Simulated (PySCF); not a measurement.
# Which setting was changed?

All runs: PySCF with density fitting, gas phase, non-relativistic, closed shells, each molecule at its own PBE0-D3(BJ)/def2-SVP geometry. Starting from PBE/def2-SVPD, one thing was changed at a time: the functional to wB97X-D, the functional to B3LYP, the functional to LDA.

Changes against PBE/def2-SVPD in 4 molecules:

```json
{"molecule": "C1=CC=CCC=C1", "changed to": "wB97X-D", "HOMO energy (eV)": "-2.67", "lowest singlet excitation energy (eV)": "+0.33", "vertical ionisation energy (ΔSCF) (eV)": "+0.07", "lowest triplet excitation energy (Tamm–Dancoff) (eV)": "+0.09"}
{"molecule": "C1=CC=CCC=C1", "changed to": "B3LYP", "HOMO energy (eV)": "-0.74", "lowest singlet excitation energy (eV)": "+0.17", "vertical ionisation energy (ΔSCF) (eV)": "+0.05", "lowest triplet excitation energy (Tamm–Dancoff) (eV)": "+0.02"}
{"molecule": "C1=CC=CCC=C1", "changed to": "LDA", "HOMO energy (eV)": "-0.19", "lowest singlet excitation energy (eV)": "-0.03", "vertical ionisation energy (ΔSCF) (eV)": "+0.23", "lowest triplet excitation energy (Tamm–Dancoff) (eV)": "+0.14"}
{"molecule": "C1[C@H]2[C@@H]3[C@H]2[C@@H]2[C@H]1[C@H]32", "changed to": "wB97X-D", "HOMO energy (eV)": "-3.05", "lowest singlet excitation energy (eV)": "+1.25", "vertical ionisation energy (ΔSCF) (eV)": "+0.17", "lowest triplet excitation energy (Tamm–Dancoff) (eV)": "+1.01"}
{"molecule": "C1[C@H]2[C@@H]3[C@H]2[C@@H]2[C@H]1[C@H]32", "changed to": "B3LYP", "HOMO energy (eV)": "-0.99", "lowest singlet excitation energy (eV)": "+0.45", "vertical ionisation energy (ΔSCF) (eV)": "+0.14", "lowest triplet excitation energy (Tamm–Dancoff) (eV)": "+0.46"}
{"molecule": "C1[C@H]2[C@@H]3[C@H]2[C@@H]2[C@H]1[C@H]32", "changed to": "LDA", "HOMO energy (eV)": "-0.16", "lowest singlet excitation energy (eV)": "+0.14", "vertical ionisation energy (ΔSCF) (eV)": "+0.21", "lowest triplet excitation energy (Tamm–Dancoff) (eV)": "+0.17"}
{"molecule": "Cl[C]Cl", "changed to": "wB97X-D", "HOMO energy (eV)": "-3.30", "lowest singlet excitation energy (eV)": "-0.02", "vertical ionisation energy (ΔSCF) (eV)": "+0.32", "lowest triplet excitation energy (Tamm–Dancoff) (eV)": "-0.02"}
{"molecule": "Cl[C]Cl", "changed to": "B3LYP", "HOMO energy (eV)": "-1.14", "lowest singlet excitation energy (eV)": "0.00", "vertical ionisation energy (ΔSCF) (eV)": "+0.23", "lowest triplet excitation energy (Tamm–Dancoff) (eV)": "-0.05"}
{"molecule": "Cl[C]Cl", "changed to": "LDA", "HOMO energy (eV)": "-0.05", "lowest singlet excitation energy (eV)": "-0.12", "vertical ionisation energy (ΔSCF) (eV)": "+0.13", "lowest triplet excitation energy (Tamm–Dancoff) (eV)": "+0.06"}
{"molecule": "FCCC[SiH2]P", "changed to": "wB97X-D", "HOMO energy (eV)": "-2.91", "lowest singlet excitation energy (eV)": "+0.55", "vertical ionisation energy (ΔSCF) (eV)": "+0.24", "lowest triplet excitation energy (Tamm–Dancoff) (eV)": "+0.45"}
{"molecule": "FCCC[SiH2]P", "changed to": "B3LYP", "HOMO energy (eV)": "-0.88", "lowest singlet excitation energy (eV)": "+0.31", "vertical ionisation energy (ΔSCF) (eV)": "+0.16", "lowest triplet excitation energy (Tamm–Dancoff) (eV)": "+0.20"}
{"molecule": "FCCC[SiH2]P", "changed to": "LDA", "HOMO energy (eV)": "-0.07", "lowest singlet excitation energy (eV)": "-0.07", "vertical ionisation energy (ΔSCF) (eV)": "+0.13", "lowest triplet excitation energy (Tamm–Dancoff) (eV)": "+0.07"}
```

For `Cc1ccccc1` the PBE/def2-SVPD run gave HOMO energy -6.00 eV, lowest singlet excitation energy 5.12 eV, vertical ionisation energy (ΔSCF) 8.79 eV, lowest triplet excitation energy (Tamm–Dancoff) 4.13 eV. The changed runs lost their labels:

```csv
run,HOMO energy (eV),lowest singlet excitation energy (eV),vertical ionisation energy (ΔSCF) (eV),lowest triplet excitation energy (Tamm–Dancoff) (eV)
A,-6.76,5.29,8.83,4.09
B,-6.18,5.10,9.02,4.35
C,-8.72,5.40,8.85,4.16
```

Question: Which run belongs to which change?

Answer: A: B3LYP; B: LDA; C: wB97X-D.

```tsv
run	change of HOMO energy (eV), here / mean of the others	change of lowest singlet excitation energy (eV), here / mean of the others	change of vertical ionisation energy (ΔSCF) (eV), here / mean of the others	change of lowest triplet excitation energy (Tamm–Dancoff) (eV), here / mean of the others	next best match
A	-0.76 / -0.94	+0.17 / +0.23	+0.04 / +0.14	-0.04 / +0.16	LDA
B	-0.18 / -0.12	-0.02 / -0.02	+0.23 / +0.17	+0.22 / +0.11	B3LYP
C	-2.72 / -2.98	+0.28 / +0.53	+0.06 / +0.20	+0.03 / +0.38	B3LYP
```

Each run is given to the change whose mean effect on the other molecules lies nearest, every quantity measured in units of its scatter between molecules.

Question: Would one quantity have been enough? Give each run to the change with the nearest mean effect on that quantity alone.

Answer: HOMO energy: 3 of 3 runs rightly; lowest singlet excitation energy: 2 of 3 runs rightly; vertical ionisation energy (ΔSCF): 1 of 3 runs rightly; lowest triplet excitation energy (Tamm–Dancoff): 0 of 3 runs rightly.

Only sets that this rule tells apart clearly are shown.

Wall times with 3 to 16 atoms in the input: TDDFT wB97X-D/def2-SVPD (5 runs), 4.8 s to 2.3 min each; TDDFT LDA/def2-SVPD (5 runs), 3.8 s to 1.7 min each; TDDFT B3LYP/def2-SVPD (5 runs), 4.4 s to 1.7 min each; TDDFT PBE/def2-SVPD (5 runs), 5.6 s to 2.2 min each. They ran on one thread of Arm Neoverse V2 (where recorded). Each time covers all that its run computed. Some hosts were shared, so the times are rough.
